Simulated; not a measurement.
# Nudged elastic band run: HOSSi, charge -1

input.yaml

```yaml
crystal:
  periodic: [false, false, false]
  atoms:
    - { symbol: O, position_ang: [0.532549, 0.400667, 1.010372] }
    - { symbol: Si, position_ang: [0.444156, 0.219511, -0.798731] }
    - { symbol: S, position_ang: [0.036188, -1.312403, 0.703147] }
    - { symbol: H, position_ang: [-1.012883, 0.692225, -0.914788] }
total_charge: -1
basis:
  gaussian: { orbitals: STO-3G }
hamiltonian:
  xc: r2scan
  dispersion: d4
neb:
  order_check: false
  images: 5
  f_tol: 0.05
  max_iterations: 60
  final_atoms:
    - { symbol: O, position_ang: [1.62242261, 0.46939402, 1.19968584] }
    - { symbol: Si, position_ang: [0.79275824, 0.79072561, -0.11096426] }
    - { symbol: S, position_ang: [-0.91938447, -0.84101271, 0.03389777] }
    - { symbol: H, position_ang: [-1.49578638, -0.41910693, -1.12261934] }
  initial_path:
    images:
      - { positions_ang: [[0.532549, 0.400667, 1.010372], [0.444156, 0.219511, -0.798731], [0.036188, -1.312403, 0.703147], [-1.012883, 0.692225, -0.914788]] }
      - { positions_ang: [[0.56963109, 0.38803197, 0.96797461], [0.51795735, 0.31354299, -0.7984944], [-0.09945966, -1.20874663, 0.63228676], [-0.98811878, 0.50717167, -0.80176696]] }
      - { positions_ang: [[0.60671318, 0.37539694, 0.92557722], [0.5917587, 0.40757498, -0.79825781], [-0.23510732, -1.10509027, 0.56142651], [-0.96335456, 0.32211834, -0.68874593]] }
      - { positions_ang: [[0.64379527, 0.36276192, 0.88317983], [0.66556006, 0.50160697, -0.79802121], [-0.37075499, -1.0014339, 0.49056627], [-0.93859034, 0.13706501, -0.57572489]] }
      - { positions_ang: [[0.97000438, 0.39830595, 0.98868183], [0.70795945, 0.59797985, -0.56900223], [-0.55363148, -0.94796017, 0.33834344], [-1.12432235, -0.04832563, -0.75802304]] }
      - { positions_ang: [[1.29621349, 0.43384999, 1.09418384], [0.75035885, 0.69435273, -0.33998325], [-0.73650797, -0.89448644, 0.1861206], [-1.31005437, -0.23371628, -0.94032119]] }
      - { positions_ang: [[1.62242261, 0.46939402, 1.19968584], [0.79275824, 0.79072561, -0.11096426], [-0.91938447, -0.84101271, 0.03389777], [-1.49578638, -0.41910693, -1.12261934]] }
```

Command:

```bash
$ dft run input.yaml --threads 1 --pin off --max-ram 2048MiB --backend cpu --events-out ev --progress --plain --runs-dir out
```

Output, in part (warnings, iteration lines, the closing report on the highest movable image, with atoms numbered from 0):

```
NEB end point (image 0): max|allowed force component| = 8.441e-3 eV/Å (the criterion of neb.relax_end_points is 1.000e-2)
NEB end point (image 6): max|allowed force component| = 2.808e-3 eV/Å (the criterion of neb.relax_end_points is 1.000e-2)
NEB iter   1: max|band force component| = 5.325e0 eV/Å  barrier→ = 4.9253 eV  barrier← = 5.1913 eV  Δτ_max = 0.1964 Å  (184 SCF iters)
NEB iter   2: max|band force component| = 3.664e0 eV/Å  barrier→ = 4.4267 eV  barrier← = 4.6927 eV  Δτ_max = 0.2000 Å  (144 SCF iters)
NEB iter   3: max|band force component| = 3.193e0 eV/Å  barrier→ = 4.9714 eV  barrier← = 5.2373 eV  Δτ_max = 0.2000 Å  (154 SCF iters)
NEB iter   4: max|band force component| = 4.648e0 eV/Å  barrier→ = 3.5088 eV  barrier← = 3.7748 eV  Δτ_max = 0.1011 Å  (148 SCF iters)
NEB iter   5: max|band force component| = 3.746e0 eV/Å  barrier→ = 4.2064 eV  barrier← = 4.4724 eV  Δτ_max = 0.1026 Å  (139 SCF iters)
NEB iter   6: max|band force component| = 1.990e0 eV/Å  barrier→ = 4.5664 eV  barrier← = 4.8323 eV  Δτ_max = 0.1007 Å  (137 SCF iters)
NEB iter   7: max|band force component| = 3.342e0 eV/Å  barrier→ = 4.0188 eV  barrier← = 4.2848 eV  Δτ_max = 0.0498 Å  (128 SCF iters)
NEB iter   8: max|band force component| = 2.745e0 eV/Å  barrier→ = 3.6643 eV  barrier← = 3.9302 eV  Δτ_max = 0.0250 Å  (131 SCF iters)
NEB iter   9: max|band force component| = 2.185e0 eV/Å  barrier→ = 3.4727 eV  barrier← = 3.7387 eV  Δτ_max = 0.0499 Å  (125 SCF iters)
NEB iter  10: max|band force component| = 1.448e0 eV/Å  barrier→ = 3.2516 eV  barrier← = 3.5176 eV  Δτ_max = 0.1003 Å  (128 SCF iters)
NEB iter  11: max|band force component| = 6.883e-1 eV/Å  barrier→ = 2.5013 eV  barrier← = 2.7672 eV  Δτ_max = 0.1993 Å  (132 SCF iters)
NEB iter  12: max|band force component| = 6.273e0 eV/Å  barrier→ = 2.7556 eV  barrier← = 3.0216 eV  Δτ_max = 0.0993 Å  (131 SCF iters)
NEB iter  13: max|band force component| = 2.937e0 eV/Å  barrier→ = 2.1988 eV  barrier← = 2.4647 eV  Δτ_max = 0.1871 Å  (127 SCF iters)
NEB iter  14: max|band force component| = 2.260e0 eV/Å  barrier→ = 2.2904 eV  barrier← = 2.5563 eV  Δτ_max = 0.0464 Å  (135 SCF iters)
NEB iter  15: max|band force component| = 3.317e0 eV/Å  barrier→ = 2.1968 eV  barrier← = 2.4628 eV  CI = image 1  Δτ_max = 0.1908 Å  (126 SCF iters)
NEB iter  16: max|band force component| = 3.159e0 eV/Å  barrier→ = 3.9670 eV  barrier← = 4.2329 eV  CI = image 1  Δτ_max = 0.1010 Å  (140 SCF iters)
NEB iter  17: max|band force component| = 3.261e0 eV/Å  barrier→ = 3.9693 eV  barrier← = 4.2353 eV  CI = image 1  Δτ_max = 0.0505 Å  (141 SCF iters)
NEB iter  18: max|band force component| = 2.326e0 eV/Å  barrier→ = 4.0637 eV  barrier← = 4.3297 eV  CI = image 1  Δτ_max = 0.0493 Å  (135 SCF iters)
NEB iter  19: max|band force component| = 1.209e0 eV/Å  barrier→ = 3.9401 eV  barrier← = 4.2060 eV  CI = image 1  Δτ_max = 0.0504 Å  (129 SCF iters)
NEB iter  20: max|band force component| = 1.004e0 eV/Å  barrier→ = 3.8666 eV  barrier← = 4.1326 eV  CI = image 1  Δτ_max = 0.1009 Å  (127 SCF iters)
NEB iter  21: max|band force component| = 9.324e-1 eV/Å  barrier→ = 3.8189 eV  barrier← = 4.0848 eV  CI = image 1  Δτ_max = 0.0342 Å  (127 SCF iters)
NEB iter  22: max|band force component| = 7.022e-1 eV/Å  barrier→ = 3.7527 eV  barrier← = 4.0186 eV  CI = image 1  Δτ_max = 0.0395 Å  (125 SCF iters)
NEB iter  23: max|band force component| = 5.805e-1 eV/Å  barrier→ = 3.7009 eV  barrier← = 3.9668 eV  CI = image 1  Δτ_max = 0.0328 Å  (123 SCF iters)
NEB iter  24: max|band force component| = 4.920e-1 eV/Å  barrier→ = 3.6694 eV  barrier← = 3.9353 eV  CI = image 1  Δτ_max = 0.0603 Å  (118 SCF iters)
NEB iter  25: max|band force component| = 8.096e-1 eV/Å  barrier→ = 3.5924 eV  barrier← = 3.8583 eV  CI = image 1  Δτ_max = 0.0303 Å  (136 SCF iters)
NEB iter  26: max|band force component| = 1.077e0 eV/Å  barrier→ = 3.5448 eV  barrier← = 3.8108 eV  CI = image 1  Δτ_max = 0.0302 Å  (151 SCF iters)
NEB iter  27: max|band force component| = 7.573e-1 eV/Å  barrier→ = 3.5315 eV  barrier← = 3.7975 eV  CI = image 1  Δτ_max = 0.0604 Å  (139 SCF iters)
NEB iter  28: max|band force component| = 3.381e0 eV/Å  barrier→ = 3.0186 eV  barrier← = 3.2845 eV  CI = image 1  Δτ_max = 0.0302 Å  (173 SCF iters)
NEB iter  29: max|band force component| = 3.464e0 eV/Å  barrier→ = 2.8987 eV  barrier← = 3.1646 eV  CI = image 1  Δτ_max = 0.0604 Å  (129 SCF iters)
NEB iter  30: max|band force component| = 3.680e0 eV/Å  barrier→ = 2.6305 eV  barrier← = 2.8964 eV  CI = image 1  Δτ_max = 0.1291 Å  (145 SCF iters)
NEB iter  31: max|band force component| = 3.440e0 eV/Å  barrier→ = 2.4456 eV  barrier← = 2.7115 eV  CI = image 2  Δτ_max = 0.2000 Å  (156 SCF iters)
NEB iter  32: max|band force component| = 4.693e0 eV/Å  barrier→ = 2.5316 eV  barrier← = 2.7976 eV  CI = image 2  Δτ_max = 0.1043 Å  (151 SCF iters)
NEB iter  33: max|band force component| = 2.657e0 eV/Å  barrier→ = 2.4446 eV  barrier← = 2.7105 eV  CI = image 2  Δτ_max = 0.2000 Å  (141 SCF iters)
NEB iter  34: max|band force component| = 1.193e0 eV/Å  barrier→ = 2.4181 eV  barrier← = 2.6840 eV  CI = image 2  Δτ_max = 0.2000 Å  (135 SCF iters)
NEB iter  35: max|band force component| = 1.124e0 eV/Å  barrier→ = 2.3993 eV  barrier← = 2.6652 eV  CI = image 2  Δτ_max = 0.1933 Å  (133 SCF iters)
NEB iter  36: max|band force component| = 9.686e-1 eV/Å  barrier→ = 2.3939 eV  barrier← = 2.6598 eV  CI = image 2  Δτ_max = 0.1952 Å  (130 SCF iters)
NEB iter  37: max|band force component| = 3.516e0 eV/Å  barrier→ = 2.3919 eV  barrier← = 2.6578 eV  CI = image 2  Δτ_max = 0.1010 Å  (131 SCF iters)
NEB iter  38: max|band force component| = 2.056e0 eV/Å  barrier→ = 2.3899 eV  barrier← = 2.6558 eV  CI = image 2  Δτ_max = 0.1669 Å  (127 SCF iters)
NEB iter  39: max|band force component| = 1.596e0 eV/Å  barrier→ = 2.3888 eV  barrier← = 2.6547 eV  CI = image 2  Δτ_max = 0.0483 Å  (128 SCF iters)
NEB iter  40: max|band force component| = 5.112e-1 eV/Å  barrier→ = 2.3883 eV  barrier← = 2.6542 eV  CI = image 2  Δτ_max = 0.0378 Å  (114 SCF iters)
NEB iter  41: max|band force component| = 2.571e-1 eV/Å  barrier→ = 2.3879 eV  barrier← = 2.6538 eV  CI = image 2  Δτ_max = 0.0208 Å  (112 SCF iters)
NEB iter  42: max|band force component| = 1.017e-1 eV/Å  barrier→ = 2.3876 eV  barrier← = 2.6535 eV  CI = image 2  Δτ_max = 0.0062 Å  (112 SCF iters)
NEB iter  43: max|band force component| = 6.473e-2 eV/Å  barrier→ = 2.3873 eV  barrier← = 2.6533 eV  CI = image 2  Δτ_max = 0.0062 Å  (104 SCF iters)
NEB iter  44: max|band force component| = 4.333e-2 eV/Å  barrier→ = 2.3872 eV  barrier← = 2.6531 eV  CI = image 2  Δτ_max = 0.0000 Å  (241 SCF iters)
Total energy: -20527.77449367 eV, -754.3817984172 hartree
Atom 0 at     1.153861     0.986743     0.936611 Å, force     0.012307    -0.005186    -0.017047 eV/Å
Atom 1 at     0.479471     0.337151    -0.389344 Å, force    -0.037014    -0.008048     0.038540 eV/Å
Atom 2 at    -0.573245    -1.492218     0.099052 Å, force     0.013476     0.010954    -0.003208 eV/Å
Atom 3 at    -1.060077     0.168325    -0.646319 Å, force     0.011231     0.002281    -0.018285 eV/Å
Dipole moment:    -0.049571    -0.044560    -0.181590 e Å
```

The forces met the threshold. Neighbouring images differ by up to 1.8 eV, so the band resolves the path poorly. A vibrational analysis at the climbing image gives one clearly imaginary mode, 1592i cm⁻¹: a first-order saddle point. The orbitals stay closed-shell, which can raise the energy where a bond breaks towards radicals; this wasn't checked here. Limits of this set-up: minimal basis, an anion without diffuse functions, the dipole of an ion depends on the origin.

Final band (atoms are numbered from 1 in the order of the input):

| image | path coordinate (Å) | energy (kcal/mol) | O1–S3 (Å) | Si2–H4 (Å) | S3–H4 (Å) |
| --- | --- | --- | --- | --- | --- |
| 0 | 0.00 | 0.0 | 1.81 | 1.54 | 2.78 |
| 1 | 1.64 | 13.1 | 3.12 | 1.65 | 3.45 |
| 2 | 3.29 | 55.0 | 3.14 | 1.57 | 1.88 |
| 3 | 3.75 | 17.2 | 3.11 | 1.98 | 1.44 |
| 4 | 4.21 | -1.0 | 3.11 | 2.55 | 1.35 |
| 5 | 4.68 | -4.5 | 3.10 | 2.73 | 1.36 |
| 6 | 5.14 | -6.1 | 3.09 | 2.78 | 1.36 |

Time of the run: 9.9 min on 1 thread of Intel(R) Xeon(R) Processor @ 2.50GHz (Skylake/Cascade Lake), with other jobs on the host, peak memory 0.18 GiB.
